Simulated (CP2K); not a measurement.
**CH6MgSi (MgMe(SiH3)): PM6**

Aim: the vertical ionisation energy of CH6MgSi (MgMe(SiH3)) at PM6, from 2 runs. 

The calculation is run with CP2K 2026.2.

2 further runs of the same task are left out: 2 set aside as unsound or not needed.

**1. Starting point**

CH6MgSi has 9 atoms, charge 0, and is taken as a singlet. As SMILES, `[CH3][Mg][SiH3]`. Geometry: a GFN2-xTB relaxation, a rough one for these elements and not checked as a minimum.

Bond lengths: Mg1–C2 2.146 Å, Mg1–Si6 2.546 Å, C2–H3 1.096 Å, C2–H4 1.096 Å, C2–H5 1.096 Å, Si6–H7 1.486 Å, Si6–H8 1.485 Å, Si6–H9 1.485 Å. Some angles: C2–Mg1–Si6 177.7°, Mg1–C2–H3 112.6°, Mg1–C2–H4 113.4°, Mg1–C2–H5 112.8°, Mg1–Si6–H7 115.0°, Mg1–Si6–H8 115.0°, Mg1–Si6–H9 114.9°, H3–C2–H4 105.8°, H3–C2–H5 105.8°, H4–C2–H5 105.7°.

**2. A single-point energy at PM6**

Input file molecule.pdb:

```
HETATM    1 Mg   MOL A   1       0.025   0.041   0.245  1.00  0.00          MG
HETATM    2 C    MOL A   1       0.000  -0.006   2.390  1.00  0.00           C
HETATM    3 H    MOL A   1      -0.998  -0.209   2.795  1.00  0.00           H
HETATM    4 H    MOL A   1       0.324   0.934   2.850  1.00  0.00           H
HETATM    5 H    MOL A   1       0.654  -0.781   2.806  1.00  0.00           H
HETATM    6 Si   MOL A   1       0.003   0.011  -2.301  1.00  0.00          SI
HETATM    7 H    MOL A   1       1.293   0.369  -2.945  1.00  0.00           H
HETATM    8 H    MOL A   1      -0.966   0.943  -2.932  1.00  0.00           H
HETATM    9 H    MOL A   1      -0.335  -1.302  -2.907  1.00  0.00           H
END
```

Input file gas.inp:

```
&FORCE_EVAL
   METHOD QS
   &DFT
      CHARGE 0
      MULTIPLICITY 1
      &QS
         METHOD PM6
         EPS_DEFAULT 1.0E-10
         &SE
            &COULOMB
               CUTOFF [angstrom] 50
               RC_RANGE [angstrom] 0
            &END COULOMB
            &EXCHANGE
               CUTOFF [angstrom] 50
               RC_RANGE [angstrom] 0
            &END EXCHANGE
         &END SE
      &END QS
      &POISSON
         PERIODIC NONE
         POISSON_SOLVER ANALYTIC
      &END POISSON
      &SCF
         SCF_GUESS ATOMIC
         EPS_SCF 1.0E-07
         MAX_SCF 100
         ADDED_MOS 2
         &DIAGONALIZATION
            ALGORITHM STANDARD
         &END DIAGONALIZATION
         &MIXING
            METHOD DIRECT_P_MIXING
            ALPHA 0.4
         &END MIXING
      &END SCF
      &PRINT
         &MOMENTS
            PERIODIC F
            REFERENCE COM
            MAX_MOMENT 1
         &END MOMENTS
         &MO ON
            ENERGIES T
            OCCUPATION_NUMBERS T
            NDIGITS 6
            &EACH
               QS_SCF 0
            &END EACH
            ADD_LAST NUMERIC
         &END MO
         &HIRSHFELD OFF
         &END HIRSHFELD
      &END PRINT
   &END DFT
   &SUBSYS
      &CELL
         ABC [angstrom] 10.3 10.2 13.8
         PERIODIC NONE
      &END CELL
      &TOPOLOGY
         COORD_FILE_NAME molecule.pdb
         COORD_FILE_FORMAT PDB
         CONN_FILE_FORMAT OFF
         &CENTER_COORDINATES
         &END CENTER_COORDINATES
      &END TOPOLOGY
   &END SUBSYS
&END FORCE_EVAL

&GLOBAL
   PROJECT gas
   RUN_TYPE ENERGY
   PRINT_LEVEL MEDIUM
&END GLOBAL
```

Run with:

```sh
$ OMP_NUM_THREADS=1 cp2k.psmp gas.inp > gas.out
```

The log of the run:

```text
CP2K| version string:                                       CP2K version 2026.2
[...]
 GLOBAL| Method name                                                        CP2K
[...]
 GLOBAL| Run type                                                         ENERGY
[...]
                             - Atoms:                                          9
[...]
                             - Spherical basis functions:                     23
[...]
 Number of electrons:                                                         16
[...]
     1 P_Mix/Diag. 0.40E+00    0.0     0.85584437        -6.7206925586 -6.72E+00
[...]
    41 DIIS/Diag.  0.61E-07    0.0     0.00000009       -11.0388579452 -1.42E-14
  *** SCF run converged in    41 steps ***
  Core-core repulsion energy [eV]:                            507.02295401595296
  Core Hamiltonian energy [eV]:                              -447.93679419625062
  Two-electron integral energy [eV]:                         -718.93752140766890
  Electronic energy [eV]:                                    -807.40555490008501
  Total energy [eV]:                                         -300.38260088413210
  Atomic reference energy [eV]:                               300.32932738101056
  Heat of formation [kcal/mol]:                                -1.22851626424247
[...]
 SE_DIPOLE| Moment [Debye]         -0.03260582      -0.05283467       0.45226284
 SE_DIPOLE| Derivative [a.u.]       0.00000000       0.00000000       0.00000000
 ENERGY| Total FORCE_EVAL ( QS ) energy [hartree]            -11.038857945174225
[...]
```

Run time: 0.26 s. Hardware: 1 thread of Arm Neoverse V2, shared host.

**3. The doublet cation, same level**

molecule.pdb is that of step 2.

Input file calc.inp:

```
&GLOBAL
  PROJECT calc
  RUN_TYPE ENERGY
  PRINT_LEVEL MEDIUM
&END

&FORCE_EVAL
  METHOD QS
  &DFT
    CHARGE 1
    MULTIPLICITY 2
    SPIN_POLARIZED T
    &QS
      METHOD PM6
      EPS_DEFAULT 1.0E-10
      &SE
        &COULOMB
          CUTOFF [angstrom] 50
          RC_RANGE [angstrom] 0
        &END
        &EXCHANGE
          CUTOFF [angstrom] 50
          RC_RANGE [angstrom] 0
        &END
      &END
    &END
    &POISSON
      PERIODIC NONE
      POISSON_SOLVER ANALYTIC
    &END
    ! self-consistent field
    &SCF
      SCF_GUESS ATOMIC
      EPS_SCF 1.0E-07
      MAX_SCF 30
      &OT
        MINIMIZER DIIS
        PRECONDITIONER FULL_SINGLE_INVERSE
      &END
      &OUTER_SCF
        EPS_SCF 1.0E-07
        MAX_SCF 10
      &END
    &END
    &PRINT
      &MOMENTS
        PERIODIC F
        REFERENCE COM
        MAX_MOMENT 1
      &END
      &MO_CUBES
        NLUMO 1
        NHOMO -1
        WRITE_CUBE F
      &END
      &HIRSHFELD OFF
      &END
    &END
  &END
  &SUBSYS
    ! box in angstrom
    &CELL
      ABC 10.3 10.2 13.8
      PERIODIC NONE
    &END
    &TOPOLOGY
      COORD_FILE_NAME molecule.pdb
      COORD_FILE_FORMAT PDB
      CONN_FILE_FORMAT OFF
      &CENTER_COORDINATES
      &END
    &END
  &END
&END
```

Run with:

```sh
$ OMP_NUM_THREADS=1 cp2k.psmp calc.inp > calc.out
```

The log of the run:

```text
CP2K| version string:                                       CP2K version 2026.2
[...]
 GLOBAL| Method name                                                        CP2K
[...]
 GLOBAL| Run type                                                         ENERGY
[...]
                             - Atoms:                                          9
[...]
                             - Spherical basis functions:                     23
[...]
 Number of electrons:                                                          8
[...]
     1 OT DIIS     0.80E-01    0.0     0.15121234        -7.2143828433 -7.21E+00
[...]
    12 OT DIIS     0.80E-01    0.0     0.00000006       -10.7550700154 -3.43E-12
  *** SCF run converged in    12 steps ***
  Core-core repulsion energy [eV]:                            507.02295401595296
  Core Hamiltonian energy [eV]:                              -428.64248960252206
  Two-electron integral energy [eV]:                         -742.08160601549162
  Electronic energy [eV]:                                    -799.68329261026793
  Total energy [eV]:                                         -292.66033859431496
  Atomic reference energy [eV]:                               300.32932738101056
  Heat of formation [kcal/mol]:                               176.85109674977068
[...]
 SE_DIPOLE| Moment [Debye]         -0.04330093      -0.06004393      -3.39728152
 SE_DIPOLE| Derivative [a.u.]       0.00000000       0.00000000       0.00000000
 *** WARNING in qs_scf_post_se.F:140 :: Printing of MO cube files not ***
 *** implemented for Semi-Empirical method.                           ***
 ENERGY| Total FORCE_EVAL ( QS ) energy [hartree]            -10.755070015441406
[...]
```

Wall time 0.97 s (1 thread of Arm Neoverse V2, shared host).

**4. What came out**

Level: PM6.

| quantity | value |
| --- | --- |
| singlet CH6MgSi: total energy | -11.03886 Eh |
| singlet CH6MgSi: dipole moment | 0.46 D |
| singlet CH6MgSi: HOMO energy | -8.06 eV |
| singlet CH6MgSi: LUMO energy | -0.18 eV |
| singlet CH6MgSi: HOMO–LUMO gap | 7.88 eV |
| singlet CH6MgSi: heat of formation | -1.2 kcal/mol |
| doublet cation: total energy | -10.75507 Eh |
| doublet cation: heat of formation | 176.9 kcal/mol |
| vertical ionisation energy (to the doublet cation) | 7.722 eV |

In words: The vertical ionisation energy comes to 7.72 eV (178 kcal/mol).
